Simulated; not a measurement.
## How the elastic constant C66 of 1T (CdI2-type) PtSe2 moves with the method

No measured C66 is used here.

```tsv
level (code)	value (GPa)	cell (Å³/atom)
LDA	58.4	20.37
PBE	40.7	26.32
PBE-D4	65.2	19.81
r²SCAN	51.9	23.26
```

Density-functional levels without +SOC have no spin–orbit coupling. LDA, PBE-D4: the solid has no gap at this level, which affects its response. PBE, r²SCAN: the cell comes from a level without a dispersion term, which matters for the spacing of layers, chains or molecules. PBE-D4: the dispersion coefficients are held fixed in the derivatives. Values are at the level's own equilibrium cell; LDA at the measured cell. Cutoffs and k meshes differ between the levels. The program's density-functional and Hartree–Fock values are scalar-relativistic unless marked +SOC, with PAW data made under PBE.

The program is an electronic-structure code.
